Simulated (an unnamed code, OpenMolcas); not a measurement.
## How basis sets differ on C2H3F2 (SMILES [CH2]C(F)F)

C2H3F2: 7 atoms, total charge 0, spin state doublet. As SMILES, `[CH2]C(F)F`. The coordinates come from a PBE0-D4/def2-TZVP relaxation. This is one conformer, not always the lowest.

```xyz
7

C    -0.4680    0.7431   -0.0251
C     0.3488   -0.4831   -0.0095
F     0.4999   -0.9444    1.2628
F    -0.2458   -1.4664   -0.7389
H    -1.0574    0.9780   -0.8997
H    -0.3760    1.4517    0.7854
H     1.3597   -0.3469   -0.4209
```

Quantity: the dipole moment, in D. The values are calculated.

```
       level          kind     program  value (D)
  UHF/STO-3G  Hartree–Fock     unnamed       1.49
   UHF/3-21G  Hartree–Fock     unnamed       2.70
UHF/def2-SVP  Hartree–Fock     unnamed       2.56
UHF/6-311G**  Hartree–Fock  OpenMolcas       2.54
```

The values span 1.49 to 2.70 D. Sets without polarisation functions give poor dipoles.

Wall-clock times with 7 atoms in the input: unnamed code (3 runs), 0.4 to 2.6 s each. They ran on one thread of Arm Neoverse V1. The times give a sense of scale. The hosts were shared, so the times are rough. The unnamed code was a development build.
